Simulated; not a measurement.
Elastic constant C12 (GPa) of 37 elemental solids other than molecular ones, computed with PBE (plane waves, PAW) and with PBEsol (plane waves, PAW). The set holds measured phases with no doubt noted on the run or the magnetic state but for the caveats below. 8 more of the class have both values but aren't in it, for one of these reasons: built or high-temperature cells, doubts on the run or the magnetic state, unlike cells, values of zero, layered or molecular crystals. Solids without a value at one level (not run, failed, or a magnetic order lost), or held back for tests, aren't counted.

Every twentieth of the way through the set, in order of the shift (worked out from unrounded values):

```csv
solid,PBE,PBEsol,shift (%)
hcp Y,25.0,24.6,-1.8
bcc Ba,7.26,7.22,-0.6
bcc Na,7.22,7.30,+1.1
bcc K,3.42,3.51,+2.6
hcp Sc,37.7,38.9,+3.1
hcp Mg,24.2,25.1,+3.6
bcc Cs,1.85,1.92,+3.9
bcc Rb,2.63,2.77,+5.2
hcp Hf,69.5,73.1,+5.3
hcp Re,266,285,+7.2
fcc Sr,9.82,10.7,+9.0
hcp Tc,219,240,+9.8
hcp Ru,181,203,+12.5
hcp Co,169,194,+14.7
white tin (β-Sn),55.7,64.2,+15.3
fcc Ni,157,184,+17.3
bcc Fe,147,177,+20
fcc Pb,35.7,43.4,+22
hcp Cd,38.4,46.9,+22
fcc Au,131,164,+26
hcp Tl,24.4,34.1,+40
```

The shift from PBE to PBEsol has a median of +9.0 %, and eight in ten lie between +0.9 % and +23 %; PBEsol is the larger in 34 of 37. Each level is at its own cell, so the shift holds the change of volume too.

The program's runs of these crystals have no spin polarisation, but for bcc Fe, hcp Co, fcc Ni.

Density-functional runs with spin start from parallel moments for bcc Fe, parallel moments for hcp Co, parallel moments for fcc Ni.

Spin–orbit coupling is left out, also for the solids with elements from indium on (fcc Pt, hcp Os, bcc Ba, white tin (β-Sn), double-hcp La, hcp Tl, fcc Ir, hcp Re, bcc Cs, hcp Hf and 3 more); its size isn't shown.

Each level is taken at its own relaxed cell. The program's density-functional and Hartree–Fock values are scalar-relativistic unless marked +SOC, with PAW data made under PBE.
